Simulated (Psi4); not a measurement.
**CHNS (isothiocyanic acid): levels of theory compared**

Wanted: a comparison of 6 runs (BLYP/def2-TZVP, M06-L/def2-TZVP, PBE/def2-TZVP, PBE0/def2-TZVP, r2SCAN/def2-TZVP, revPBE/def2-TZVP) of CHNS (isothiocyanic acid). 

Program for the calculation: Psi4 1.11.

### Step 1. The molecule

CHNS: 4 atoms, total charge 0, spin state singlet. As SMILES, `N=C=S`. One bond was lengthened or shortened from a relaxed shape.

Bond lengths: N1–C2 1.197 Å, C2–S3 1.563 Å, N1–H4 1.154 Å. Angles: N1–C2–S3 174.4°, C2–N1–H4 132.5°.

### Step 2. Energy and gradient at BLYP/def2-TZVP (run 1)

Contents of calc.py:

```python
import psi4

psi4.set_memory('2200 MB')
psi4.set_num_threads(1)
psi4.set_output_file('chns.out', False)

mol = psi4.geometry("""
0 1
N     -0.104708     0.608537    -0.445947
C      0.451612    -0.232303     0.200003
S      1.308242    -1.263303     1.004653
H     -1.219070     0.808720    -0.670740
symmetry c1
no_reorient
no_com
""")

options = {'basis': 'def2-TZVP', 'puream': True, 'e_convergence': 1e-09, 'd_convergence': 1e-08, 'scf_type': 'pk', 'dft_radial_points': 99, 'dft_spherical_points': 590}
psi4.set_options(options)

e_tot, wfn = psi4.gradient("blyp", return_wfn=True)
psi4.oeprop(wfn, "WIBERG_LOWDIN_INDICES", "MULLIKEN_CHARGES", "QUADRUPOLE")
print('gradient / Eh bohr^-1')
print(e_tot.np.round(6))
print(f'energy = {wfn.energy():.10f} Eh')
```

The run is started by

```bash
$ python calc.py
```

chns.out:

```text
[...]
  Running in c1 symmetry.
[...]
  Nuclear repulsion =   79.537326702886858
[...]
  Multiplicity = 1
[...]
  Nalpha       = 15
  Nbeta        = 15
[...]
    Number of basis functions: 105
[...]
   @RKS iter   1:  -491.12439858274337    2.19888e-01   1.05518e-02 DIIS/ADIIS
[...]
   @RKS iter  13:  -491.66212205910841   -4.66116e-12   2.89750e-09 DIIS
[...]
    Orbital Energies [Eh]
    ---------------------
    Doubly Occupied:
       1A    -88.111279     2A    -14.044707     3A    -10.006266
       4A     -7.674712     5A     -5.703493     6A     -5.698565
       7A     -5.696558     8A     -0.860625     9A     -0.710585
      10A     -0.522600    11A     -0.402026    12A     -0.358754
      13A     -0.358322    14A     -0.241582    15A     -0.226736
[...]
  @RKS Final Energy:  -491.66212205910841
   => Energetics <=
    Nuclear Repulsion Energy =             79.5373267028868582
    One-Electron Energy =                -833.7949091598748055
    Two-Electron Energy =                 300.8984576425990554
    DFT Exchange-Correlation Energy =     -38.3029972447195206
    Empirical Dispersion Energy =           0.0000000000000000
    VV10 Nonlocal Energy =                  0.0000000000000000
    Total Energy =                       -491.6621220591084125
[...]
  -Total Gradient:
     Atom            X                  Y                   Z
    ------   -----------------  -----------------  -----------------
       1        0.083071784560    -0.037253108143     0.032843490442
       2        0.000772889763     0.010322562221    -0.007380009506
       3       -0.009776875651     0.010719430584    -0.008429095014
       4       -0.074068234126     0.016211166442    -0.017034454254
[...]
 Multipole Moments:
 ------------------------------------------------------------------------------------
     Multipole            Electronic (a.u.)      Nuclear  (a.u.)        Total (a.u.)
 ------------------------------------------------------------------------------------
 L = 1.  Multiply by 2.5417464519 to convert [e a0] to [Debye]
 Dipole X            :        -41.7665384           40.9872488           -0.7792896
 Dipole Y            :         31.4489330          -31.2526440            0.1962890
 Dipole Z            :        -25.6752274           25.4774709           -0.1977565
 Magnitude           :                                                    0.8276046
 L = 2.  Multiply by 1.3450342976 to convert [e a0^2] to [Debye ang]
 Quadrupole XX       :       -124.3866377          107.7409989          -16.6456387
 Quadrupole XY       :        100.7852851         -101.7920558           -1.0067707
[...]
  Mulliken Charges: (a.u.)
   Center  Symbol    Alpha    Beta     Spin     Total
       1     N     3.60272  3.60272  0.00000 -0.20544
       2     C     2.94764  2.94764  0.00000  0.10472
       3     S     8.09364  8.09364  0.00000 -0.18728
       4     H     0.35600  0.35600  0.00000  0.28800
   Total alpha = 15.00000, Total beta = 15.00000, Total charge = -0.00000
  Wiberg Bond Indices using Orthogonal Lowdin Orbitals:
[...]
```

On the terminal:

```text
gradient / Eh bohr^-1
[[ 0.083072 -0.037253  0.032843]
 [ 0.000773  0.010323 -0.00738 ]
 [-0.009777  0.010719 -0.008429]
 [-0.074068  0.016211 -0.017034]]
energy = -491.6621220591 Eh
```

Wall time 16 s (1 thread of INTEL XEON PLATINUM 8581C at 2.10GHz (Emerald Rapids), shared host); peak memory 1 GiB.

### Step 3. The energy at M06-L/def2-TZVP (run 2)

Contents of chns.xyz:

```xyz
4
CHNS
N     -0.104708     0.608537    -0.445947
C      0.451612    -0.232303     0.200003
S      1.308242    -1.263303     1.004653
H     -1.219070     0.808720    -0.670740
```

Contents of run.py:

```python
import psi4

psi4.set_memory('2200 MB')
psi4.set_num_threads(1)
psi4.set_output_file('output.dat', False)

with open('chns.xyz') as f:
    atoms = ''.join(f.readlines()[2:])
m = psi4.geometry('0 1\n' + atoms + 'symmetry c1')

psi4.set_options(dict(puream=True, e_convergence=1e-09, d_convergence=1e-08, scf_type='pk', dft_radial_points=99, dft_spherical_points=590))

energy_value = psi4.energy("m06-l/def2-TZVP", molecule=m)
print(f'm06-l/def2-TZVP energy: {energy_value:.10f} Eh')
```

The run is started by

```bash
$ python run.py
```

output.dat:

```text
[...]
  Running in c1 symmetry.
[...]
  Nuclear repulsion =   79.537326702886858
[...]
  Multiplicity = 1
[...]
  Nalpha       = 15
  Nbeta        = 15
[...]
    Number of basis functions: 105
[...]
   @RKS iter   1:  -491.29993042392363   -1.29351e-02   8.62450e-03 ADIIS/DIIS
[...]
   @RKS iter  13:  -491.66241075579836   -5.11591e-12   6.62051e-09 DIIS
[...]
    Orbital Energies [Eh]
    ---------------------
    Doubly Occupied:
       1A    -88.529713     2A    -14.211757     3A    -10.151090
       4A     -7.892894     5A     -5.803855     6A     -5.798049
       7A     -5.796244     8A     -0.909209     9A     -0.743571
      10A     -0.542249    11A     -0.418692    12A     -0.374716
      13A     -0.374694    14A     -0.254975    15A     -0.238672
[...]
  @RKS Final Energy:  -491.66241075579836
   => Energetics <=
    Nuclear Repulsion Energy =             79.5373267028868582
    One-Electron Energy =                -833.9220618843564807
    Two-Electron Energy =                 301.0592397226243975
    DFT Exchange-Correlation Energy =     -38.3369152969531015
    Empirical Dispersion Energy =           0.0000000000000000
    VV10 Nonlocal Energy =                  0.0000000000000000
    Total Energy =                       -491.6624107557983621
[...]
 Multipole Moments:
 ------------------------------------------------------------------------------------
     Multipole            Electronic (a.u.)      Nuclear  (a.u.)        Total (a.u.)
 ------------------------------------------------------------------------------------
 L = 1.  Multiply by 2.5417464519 to convert [e a0] to [Debye]
 Dipole X            :          1.0194599           -1.8338526           -0.8143928
 Dipole Y            :         -1.0505956            1.2743951            0.2237994
 Dipole Z            :          0.8305436           -1.0506562           -0.2201127
 Magnitude           :                                                    0.8727951
[...]
```

On the terminal:

```text
m06-l/def2-TZVP energy: -491.6624107558 Eh
```

Run time: 22 s. Hardware: 1 thread of INTEL XEON PLATINUM 8581C at 2.10GHz (Emerald Rapids), shared host; peak memory 0.93 GiB.

Runs 3 to 5 aren't shown in full; the table further down has their settings and results.

### Step 4. A single-point energy at revPBE/def2-TZVP (run 6)

Contents of job.py:

```python
import psi4

psi4.set_memory('2200 MB')
psi4.set_num_threads(1)
psi4.core.set_output_file('run.log', False)

geom = psi4.geometry("""
0 1
N     -0.104708     0.608537    -0.445947
C      0.451612    -0.232303     0.200003
S      1.308242    -1.263303     1.004653
H     -1.219070     0.808720    -0.670740
symmetry c1
""")

options = {'puream': True, 'e_convergence': 1e-09, 'd_convergence': 1e-08, 'scf_type': 'pk', 'dft_radial_points': 99, 'dft_spherical_points': 590}
psi4.set_options(options)

E, wfn = psi4.energy('revpbe/def2-TZVP', return_wfn=True)
psi4.oeprop(wfn, 'MAYER_INDICES', 'WIBERG_LOWDIN_INDICES', 'DIPOLE', title='REVPBE')
print(f'revpbe/def2-TZVP energy: {E:.10f} Eh')
```

The run is started by

```bash
$ python job.py
```

run.log:

```text
[...]
  Running in c1 symmetry.
[...]
  Nuclear repulsion =   79.537326702886858
[...]
  Multiplicity = 1
[...]
  Nalpha       = 15
  Nbeta        = 15
[...]
    Number of basis functions: 105
[...]
   @RKS iter   1:  -491.12046482234507    1.48919e-01   9.76794e-03 DIIS/ADIIS
[...]
   @RKS iter  13:  -491.58758597292791   -1.30740e-12   3.24720e-09 DIIS
[...]
    Orbital Energies [Eh]
    ---------------------
    Doubly Occupied:
       1A    -88.067065     2A    -14.035372     3A     -9.993424
       4A     -7.682450     5A     -5.698007     6A     -5.692967
       7A     -5.690941     8A     -0.869015     9A     -0.715558
      10A     -0.527076    11A     -0.405582    12A     -0.363145
      13A     -0.362915    14A     -0.246075    15A     -0.231075
[...]
  @RKS Final Energy:  -491.58758597292791
   => Energetics <=
    Nuclear Repulsion Energy =             79.5373267028868582
    One-Electron Energy =                -833.7524839114529414
    Two-Electron Energy =                 300.8544205751803702
    DFT Exchange-Correlation Energy =     -38.2268493395422055
    Empirical Dispersion Energy =           0.0000000000000000
    VV10 Nonlocal Energy =                  0.0000000000000000
    Total Energy =                       -491.5875859729279114
[...]
 Multipole Moments:
 ------------------------------------------------------------------------------------
     Multipole            Electronic (a.u.)      Nuclear  (a.u.)        Total (a.u.)
 ------------------------------------------------------------------------------------
 L = 1.  Multiply by 2.5417464519 to convert [e a0] to [Debye]
 Dipole X            :          1.0442615           -1.8338526           -0.7895911
 Dipole Y            :         -1.0587153            1.2743951            0.2156798
 Dipole Z            :          0.8381862           -1.0506562           -0.2124701
 Magnitude           :                                                    0.8456450
[...]
```

The script printed:

```text
revpbe/def2-TZVP energy: -491.5875859729 Eh
```

It took 14 s on 1 thread of INTEL XEON PLATINUM 8581C at 2.10GHz (Emerald Rapids), shared host; peak memory 1 GiB.

### Step 5. All runs side by side

| run | level | task | energy (Eh) | dipole moment (D) | HOMO energy (eV) | LUMO energy (eV) | wall time |
| --- | --- | --- | --- | --- | --- | --- | --- |
| 1 | BLYP/def2-TZVP | gradient | -491.662122 | 2.10 | -6.17 | -2.25 | 16 s |
| 2 | M06-L/def2-TZVP | energy | -491.662411 | 2.22 | -6.49 | -2.10 | 22 s |
| 3 | PBE/def2-TZVP | gradient | -491.402447 | 2.16 | -6.34 | -2.33 | 16 s |
| 4 | PBE0/def2-TZVP | gradient | -491.424497 | 2.27 | -7.49 | -1.45 | 14 s |
| 5 | r2SCAN/def2-TZVP | gradient | -491.598497 | 2.24 | -6.60 | -2.12 | 24 s |
| 6 | revPBE/def2-TZVP | energy | -491.587586 | 2.15 | -6.29 | -2.29 | 14 s |

### Step 6. Outcome

| quantity | value |
| --- | --- |
| run 6: total energy | -491.58759 Eh |
| run 6: dipole moment | 2.15 D |
| run 6: HOMO energy | -6.29 eV |
| run 6: LUMO energy | -2.29 eV |
| run 6: HOMO–LUMO gap | 4.00 eV |

**Reading.** The dipole moment (its size) runs from 2.10 D (BLYP/def2-TZVP) to 2.27 D (PBE0/def2-TZVP). The HOMO–LUMO gap runs from 3.92 eV (BLYP/def2-TZVP) to 6.04 eV (PBE0/def2-TZVP). Totals of different functionals can't be ranked against each other. All runs together took 1.8 min, the longest 24 s.
